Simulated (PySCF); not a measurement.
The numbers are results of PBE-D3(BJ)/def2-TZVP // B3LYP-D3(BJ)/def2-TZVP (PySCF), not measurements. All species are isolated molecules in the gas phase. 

Reference species (SMILES): `C#N` (neutral, multiplicity 1).

```yaml
HOMO–LUMO gap: 8.18 eV
HOMO: -9.04 eV
dipole_moment: 2.93 D
```

After one change: the HOMO–LUMO gap falls by 3.60 eV; the HOMO goes up by 2.58 eV; the dipole moment goes up by 1.28 D.

### Question
Name the change that produced these shifts. The new species is one of these.
A) `N#[C][AlH2]`
B) `CNC#N`
C) `C=CC#N`
D) `CSC#N`

### Answer
D, `CSC#N`
